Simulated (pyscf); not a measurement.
Single points on ωB97X-D3(BJ)/def2-SVP structures (PySCF, gas phase).

Task: For H₃C–C(CH₃)(CH₃)–O–Sn(OH)(OH)–OH -> HO–Sn(OH)(OH)–OH + H₂C=C(CH₃)–CH₃, an elimination (singlet surface; C–O, C–H broken, H–O formed), PBE/def2-TZVP gives ΔE‡ = 209.2 kJ/mol and ΔE = +56.0 kJ/mol (zero: the reactant's lowest minimum found). In which direction and how far do B3LYP-D3(BJ)/def2-TZVP, PBE0-D3(BJ)/def2-TZVP, ωB97M-D3(BJ)/def2-TZVP move these?

Result: B3LYP-D3(BJ): ΔE‡ = 229.9 kJ/mol, ΔE = +67.1 kJ/mol; PBE0-D3(BJ): ΔE‡ = 243.0 kJ/mol, ΔE = +83.0 kJ/mol; ωB97M-D3(BJ): ΔE‡ = 247.1 kJ/mol, ΔE = +72.2 kJ/mol. PBE's barrier lies under all of them, by 20.7 to 37.8 kJ/mol. Its reaction energy lies under all of them, by 11.1 to 27.0 kJ/mol. On the product side the descent ends in a bound adduct (not fully relaxed), 36.3 kJ/mol under the separated species and 207.7 kJ/mol under the saddle at ωB97X-D3(BJ)/def2-TZVP. At ωB97X-D3(BJ) the barrier from the zero used here is 260.0 kJ/mol. This is the saddle that the search found; another between the same sides may lie lower. Elements past Kr carry the def2 core potentials, without spin-orbit coupling.
